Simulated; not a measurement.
hcp Cd was calculated with HSE06 (plane waves, PAW).

An unreconstructed slab of the (0001) face, at its r²SCAN geometry and not relaxed again with HSE06, has 4 atoms, two equal faces of 7.623 Å² each and an energy of -33032.3381 eV. A bulk cell of 2 atoms with the same orientation and in-plane k mesh has -16516.2780 eV. Energies are extrapolated to zero smearing.

Run with plane-wave cutoff 500 eV, 12×12×1 k mesh (along the axes of the cell as run), Fermi–Dirac smearing 0.1 eV, scalar-relativistic PAW data made under PBE.

Worked out: γ = (E_slab − N E_bulk per atom)/2A = [-33032.3381 − 4 × (-16516.2780/2)]/(2 × 7.623) = 0.0143 eV/Å². With 16.022 J/m² per eV/Å² this is 0.23 J/m², or 0.11 eV per surface cell and face.

Note: exact exchange on metals is sensitive to the k mesh and can open a false gap, though none opened here.

The program is a first-principles code.
